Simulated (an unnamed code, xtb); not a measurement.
**Relaxing a trial structure of C2H2F2O+**

The starting geometry of this gas-phase doublet was built from a drawn formula by distance geometry and a force field; its bonds are those of `[CH2+]C([O])(F)F`.

| atom | x (Å) | y (Å) | z (Å) |
| --- | --- | --- | --- |
| C | -1.9871 | -1.2480 | 0.7011 |
| C | -1.6894 | -1.0886 | -0.7064 |
| F | -1.0932 | -2.1828 | -1.2149 |
| F | -0.8139 | -0.0588 | -0.8974 |
| O | -2.8306 | -0.8297 | -1.3533 |
| H | -1.9959 | -0.3689 | 1.3376 |
| H | -2.1753 | -2.2536 | 1.0678 |

Question: Predict what it relaxes into with r2SCAN-D4/def2-SVP.

Answer: It rearranges to `[O]C[C+](F)F`. Contacts that open: C2–O5 (1.34 → 2.14 Å). Contacts that close: C1–O5 (2.26 → 1.36 Å).

The energy falls by 1.81 eV over 16 steps:

```csv
step,E − E(last) (eV)
1,1.810
3,1.416
4,1.139
6,0.403
8,0.187
9,0.076
11,0.002
13,0.000
14,0.000
16,0.000
```

Final geometry (Å):

```xyz
7

C    -2.2130   -1.1761    0.3869
C    -1.1535   -1.1500   -0.6653
F    -0.8961   -2.1561   -1.3647
F    -0.6448   -0.0761   -1.0598
O    -3.2682   -0.9270   -0.4372
H    -2.0978   -0.3903    1.1669
H    -2.3119   -2.1549    0.9076
```

From the same start GFN2-xTB ends elsewhere, differing in C2–O5 (1.34 against 2.14 Å here).

The end wasn't checked by frequencies. Open shells are spin-unrestricted. Run with the unnamed code, 86 s on 1 thread of Intel(R) Xeon(R) Platinum 8488C (Sapphire Rapids) (shared host).
